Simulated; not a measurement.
Si(SH)H3 (SiH4S). The state is a singlet with charge 0. Geometry relaxed at PBE-D4/def2-TZVP.

```xyz
6

Si   -0.2981   -0.0750   -0.4301
S     0.1201    0.2300    1.6564
H     1.4624    0.2852    1.4832
H    -1.7842   -0.1792   -0.4993
H     0.3276   -1.3326   -0.9431
H     0.1722    1.0716   -1.2671
```

(1) Estimate the harmonic wavenumbers at RKS PBE-D4/def2-TZVP (unscaled). Is this a minimum?

Results:

(1) 190, 495, 520, 603, 788, 891, 898, 929, 2156, 2164, 2192, 2616 cm⁻¹. Yes, no mode is imaginary beyond noise. Zero-point energy 86.4 kJ/mol. It took 48 s on 2 threads of Intel Xeon on a shared host.
